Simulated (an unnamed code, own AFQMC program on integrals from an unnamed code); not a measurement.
# C₂H₈AlCl₂N, singlet: AFQMC among the cluster methods

```csv
atom,x (Å),y (Å),z (Å)
C,-1.3384,0.0664,-1.2544
N,-0.1232,0.8129,-0.8990
Al,0.5992,0.5247,0.9811
C,1.0013,-1.3743,1.1636
Cl,2.2501,1.8877,0.8254
Cl,-1.0825,1.3082,2.0652
H,-2.1168,0.3003,-0.5161
H,-1.6997,0.3162,-2.2628
H,-1.1278,-1.0101,-1.2036
H,-0.2911,1.8205,-0.9623
H,0.6328,0.6241,-1.5617
H,0.0995,-2.0076,1.1225
H,1.4790,-1.5672,2.1388
H,1.7048,-1.7312,0.3922
```

Basis def2-SVP. Only valence electrons are correlated. Integrals, coupled cluster, full CI and functionals: unnamed code; the random walks run on the same integrals in our own AFQMC program. The CISD trial takes its coefficients from CCSD amplitudes. Released means that phaseless walkers are propagated on without the constraint, phases kept. Error bars are statistical, one sigma.

Determinant: RHF, the one that the program's search chose, which needn't be the lowest solution. The geometry is a PBE0/def2-SVP stationary point of this or a neighbouring charge and spin state.

No full CI on the walks' own integrals is used here. The released AFQMC energy serves as the reference, which it does only where one determinant dominates, the energy is flat over the last release times and near the phaseless one (40 meV or 2 meV an electron, half that with transition metals). On small molecules, where full CI could be run and the noise was under 10 meV, such values lay within 10 meV of it in 19 cases of 20, a flattering rate, since the rule was set on those same cases; what remains of the bias isn't in the error bar.

Cautions: the released value is read at 0.63 1/Eh with a noise of 18 meV, more than in the cases checked, later times being too noisy (meV from the phaseless value at times in 1/Eh: 2 ± 18 at 0.21, -12 ± 23 at 0.42, 5 ± 18 at 0.63, -11 ± 23 at 0.90).

The T1 diagnostic is 0.0078, the weight of the determinant in the CISD state is 0.750 and the size of the correlated space is 38 electrons in 118 orbitals.

```tsv
level	correlation energy (eV)
MP2	-21.7189
CCSD	-23.6765
CCSD(T)	-24.2367
```

Problem. Estimate where phaseless AFQMC with a CISD trial lies against CCSD(T) on the same integrals.

Solution. 68.4 ± 10.8 meV below CCSD(T).

Reference: AFQMC with the constraint released, correlation energy -24.300 ± 0.018 eV.

```json
{"level": "CCSD(T)", "E − E(reference) (meV)": "63.6 ± 17.6", "share of correlation (%)": "99.74"}
{"level": "ph-AFQMC/HF", "E − E(reference) (meV)": "74.5 ± 52.7", "share of correlation (%)": "99.69"}
{"level": "ph-AFQMC/CISD", "E − E(reference) (meV)": "-4.7 ± 20.7", "share of correlation (%)": "100.02"}
```

Released energies are given only where the last usable release times agree within the noise; a slower fall can still hide under it.

Wall-clock times with 14 atoms in the input: CCSD(T)/def2-SVP in the unnamed code, 6.5 s on one NVIDIA H100 GPU, with one thread of AMD EPYC 7R13 (Zen 3). The hosts and some GPUs were shared with other jobs. The unnamed code was a development build.
